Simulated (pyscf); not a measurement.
## Routes from F–Sn:–F [singlet] + H₂S

Candidate steps break at most two bonds and form at most two. Each was searched with GFN2-xTB (tblite) first. Structures and frequencies: ωB97X-D3(BJ)/def2-SVP in PySCF. Energies: ωB97M-D3(BJ)/def2-TZVP, kcal/mol, from the separated reactants, singlet surface; ΔG‡ with ideal gas, 1 atm, RRHO with modes under 100 cm⁻¹ raised to 100, one conformer, R ln 2 for chiral ones without a mode under 150 cm⁻¹.

```json
[
 {"products": "HF + F–Sn:–SH [singlet]", "type": "four-centre exchange", "ΔE‡": "0.3", "ΔE": "+4.8", "ΔG‡ 298 K": "–", "ΔG‡ 900 K": "–", "ν‡ (cm⁻¹)": "751i"},
 {"products": "F–SnH(F)–SH", "type": "insertion", "ΔE‡": "49.1", "ΔE": "+0.7", "ΔG‡ 298 K": "58.1", "ΔG‡ 900 K": "77.7", "ν‡ (cm⁻¹)": "1272i"},
 {"products": "F–Sn(F)=S + H₂", "type": "concerted two-bond exchange", "ΔE‡": "62.6", "ΔE": "+36.5", "ΔG‡ 298 K": "70.7", "ΔG‡ 900 K": "88.9", "ν‡ (cm⁻¹)": "795i"}
]
```

A dash marks a saddle under its separated products, where this table gives no free-energy barrier. Row 1: On the reactant side the descent ends in an adduct with a S–Sn contact, 13.6 kcal/mol under the separated species and 9.5 kcal/mol under the saddle at ωB97X-D3(BJ)/def2-TZVP. On the product side the descent ends in a bound adduct, 9.7 kcal/mol under the separated species and 5.2 kcal/mol under the saddle at ωB97X-D3(BJ)/def2-TZVP. Row 2: On the reactant side the descent ends in an adduct with a S–Sn contact, 13.5 kcal/mol under the separated species and 57.8 kcal/mol under the saddle at ωB97X-D3(BJ)/def2-TZVP. Row 3: On the reactant side the descent ends in an adduct with a S–Sn contact, 14.5 kcal/mol under the separated species and 74.0 kcal/mol under the saddle at ωB97X-D3(BJ)/def2-TZVP. 

Plain bond fissions and candidates not yet searched are not listed, and one of them may be faster. Each barrier is that of the saddle found; lower ones may exist. Elements past Kr carry the def2 core potentials, without spin-orbit coupling.
